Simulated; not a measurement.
# C2H7B (SMILES BCC): PBE-QIDH/cc-pVDZ

Aim: the energy change on altering one bond length of C2H7B at PBE-QIDH/cc-pVDZ, from 2 runs. 

The calculation is run with an electronic-structure code.

47 further runs of the same task are left out: 47 set aside as unsound or not needed. Runs told in other sessions of the task aren't counted.

## (1) The system as given

The species is C2H7B (10 atoms), meant as a singlet with charge 0. As SMILES, `BCC`. The shape is that of a PBE0-D4/def2-TZVP optimisation.

Bond lengths: B1–C2 1.551 Å, C2–C3 1.522 Å, B1–H4 1.200 Å, B1–H5 1.199 Å, C2–H6 1.102 Å, C2–H7 1.102 Å, C3–H8 1.093 Å, C3–H9 1.093 Å, C3–H10 1.093 Å. Some angles: B1–C2–C3 118.3°, B1–C2–H6 106.6°, B1–C2–H7 106.4°, C3–C2–H6 111.1°, C3–C2–H7 111.1°, C2–B1–H4 122.2°, C2–B1–H5 119.5°, C2–C3–H8 112.2°, C2–C3–H9 111.1°, C2–C3–H10 111.1°.

## (2) A single-point energy at PBE-QIDH/cc-pVDZ

in.yaml reads:

```yaml
crystal:
  periodic: [false, false, false]
  atoms:
    - symbol: B
      position_ang: [-0.923200, 0.854800, -0.729500]
    - symbol: C
      position_ang: [0.421700, 0.293700, -0.199000]
    - symbol: C
      position_ang: [0.384700, -0.913600, 0.727600]
    - symbol: H
      position_ang: [-1.979600, 0.366600, -0.436300]
    - symbol: H
      position_ang: [-0.919600, 1.807100, -1.458300]
    - symbol: H
      position_ang: [0.950700, 1.138100, 0.271400]
    - symbol: H
      position_ang: [1.046800, 0.094100, -1.084500]
    - symbol: H
      position_ang: [1.384300, -1.226700, 1.039300]
    - symbol: H
      position_ang: [-0.190300, -0.697600, 1.631400]
    - symbol: H
      position_ang: [-0.092300, -1.767800, 0.240900]
basis:
  gaussian: {orbitals: cc-pVDZ}
hamiltonian: {xc: {name: PBE-QIDH}}
correlation: {frozen_orbitals: {B: 1, C: 1, H: 0}}
accuracy: high
output: {orbitals: {seedname: orbitals}}
```

The run is started by

```bash
$ dft run in.yaml --threads 1 --pin off --max-ram 2610MiB --events-out events.jsonl --progress --plain --runs-dir runs
```

Log:

```text
Warning: RAYON_NUM_THREADS=1 ignored (pool sized by the plan → 1); use --threads N
Functional definition: PBE-QIDH
  name "PBE-QIDH"
  parameter a = 3^(-1/3)
  parameter c = 1/3
  exchange = (1 - a)*pbe_x + a*exact_x
  correlation = (1 - c)*pbe_c + c*(mp2_os + mp2_ss)
1881 factors; integrals over basis functions are off by at most 3.1e-9 eV
mean field evaluation 1: about -2852.9256 eV, gradient 2.9e1 eV
mean field evaluation 2: about -2852.9252 eV, gradient 2.9e1 eV
mean field evaluation 4: about -2855.1677 eV, gradient 1.9e0 eV
mean field evaluation 8: about -2855.1802 eV, gradient 2.0e-2 eV
mean field evaluation 16: about -2855.1802 eV, gradient 6.5e-7 eV
mean field -2855.18018623 eV, -104.9259365332 hartree, gradient 5.2e-8 eV, S^2 0.000000; 0 other end points of the search recorded, 0 dependent functions left out
3 core orbitals not correlated: weight in the atoms' cores, before any rotation towards them, 1.000 or more for the frozen orbitals, at most 0.000 for the correlated occupied ones
reference -2855.18018722 eV, -104.9259365697 hartree; 9, 9 occupied and 65, 65 virtual orbitals, 1881 factors
second order -11.60406338 eV of doubles, -0.00000000 eV of singles
Total energy: -2859.04820835 eV, -105.0680837243 hartree
```

It took 6.9 s on 1 thread of Arm Neoverse V1, shared host; peak memory 0.21 GiB.

## (3) The distorted shape, same level

run.yaml reads:

```yaml
crystal:
  periodic: [false, false, false]
  atoms:
    - {symbol: B, position_ang: [-1.016991, 0.884748, -0.596639]}
    - {symbol: C, position_ang: [0.327909, 0.323648, -0.066139]}
    - {symbol: C, position_ang: [0.290909, -0.883652, 0.860461]}
    - {symbol: H, position_ang: [-2.073391, 0.396548, -0.303439]}
    - {symbol: H, position_ang: [-1.013391, 1.837048, -1.325439]}
    - {symbol: H, position_ang: [0.856909, 1.168048, 0.404261]}
    - {symbol: H, position_ang: [1.046800, 0.094100, -1.084500]}
    - {symbol: H, position_ang: [1.290509, -1.196752, 1.172161]}
    - {symbol: H, position_ang: [-0.284091, -0.667652, 1.764261]}
    - {symbol: H, position_ang: [-0.186091, -1.737852, 0.373761]}
basis:
  gaussian:
    orbitals: cc-pVDZ
hamiltonian:
  xc: {name: PBE-QIDH}
correlation:
  frozen_orbitals: {B: 1, C: 1, H: 0}
accuracy: high
output: {orbitals: {seedname: orbitals}}
```

The run is started by

```bash
$ dft run run.yaml --threads 1 --pin off --max-ram 2610MiB --events-out events.jsonl --progress --plain --runs-dir runs
```

Log (excerpt; [...] marks lines left out):

```text
Warning: RAYON_NUM_THREADS=1 ignored (pool sized by the plan → 1); use --threads N
[... 2 set-up lines as earlier in the session ...]
[...]
1888 factors; integrals over basis functions are off by at most 3.3e-9 eV
[...]
mean field -2854.83548927 eV, -104.9132691536 hartree, gradient 4.7e-8 eV, S^2 0.000000; 0 other end points of the search recorded, 0 dependent functions left out
3 core orbitals not correlated: weight in the atoms' cores, before any rotation towards them, 1.000 or more for the frozen orbitals, at most 0.000 for the correlated occupied ones
reference -2854.83549028 eV, -104.9132691909 hartree; 9, 9 occupied and 65, 65 virtual orbitals, 1888 factors
second order -11.68376489 eV of doubles, -0.00000000 eV of singles
Total energy: -2858.73007858 eV, -105.0563926710 hartree
```

Wall time 6.9 s (1 thread of Arm Neoverse V1, shared host); peak memory 0.21 GiB.

## (4) Results

At PBE-QIDH/cc-pVDZ, 3 core orbitals frozen:

| quantity | value |
| --- | --- |
| first shape: total energy | -105.06808 Eh |
| first shape: HOMO energy (SCF part's orbitals) | -10.96 eV |
| first shape: LUMO energy (SCF part's orbitals) | 0.92 eV |
| first shape: HOMO–LUMO gap (SCF part's orbitals) | 11.88 eV |
| distorted shape: total energy | -105.05639 Eh |
| distorted shape: HOMO energy (SCF part's orbitals) | -10.87 eV |
| distorted shape: LUMO energy (SCF part's orbitals) | 0.86 eV |
| distorted shape: HOMO–LUMO gap (SCF part's orbitals) | 11.73 eV |
| energy change with the C2–H7 bond stretched from 1.102 to 1.267 Å | 0.318 eV |

In words: With the C2–H7 bond stretched from 1.102 to 1.267 Å the energy rises by 0.32 eV (30.7 kJ/mol). The first shape isn't relaxed at this level, so the change isn't measured from a minimum.
